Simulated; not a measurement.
Input for the program: R-CCSD(T)/cc-pV(Q+d)Z on Si2H6 (SMILES [SiH3][SiH3]), a point of a torsion scan. Files ending in .json are basis or fitting sets from the Basis Set Exchange.

Input:
```yaml
crystal:
  periodic: [false, false, false]
  atoms:
    - {symbol: Si, position_ang: [-1.14918152, 0.08900507, -0.00955783]}
    - {symbol: Si, position_ang: [1.15120606, -0.06096548, -0.02558093]}
    - {symbol: H, position_ang: [-1.77209200, -0.72877735, -1.05459633]}
    - {symbol: H, position_ang: [-1.62349647, 1.45931355, -0.22461773]}
    - {symbol: H, position_ang: [-1.73269643, -0.35271030, 1.26054564]}
    - {symbol: H, position_ang: [1.71118203, 0.03894220, -1.37667493]}
    - {symbol: H, position_ang: [1.63433188, -1.33055225, 0.52548545]}
    - {symbol: H, position_ang: [1.78855029, 0.99763399, 0.76304412]}
basis:
  gaussian:
    orbitals: cc-pV_Q+d_Z.json
magnetization: {spin_polarized: false}
correlation: {method: ccsd_t, electrons: outside_noble_gas}
scf: {lower_state_search: off}
```

Question: Predict the final total energy.

Answer: -581.7208 hartree (reference determinant -581.3809, T1 diagnostic 0.013).

Question: How many basis functions does it have, and what does it roughly cost on one machine?

Answer: 308 functions; around 25 core-minutes (rough).
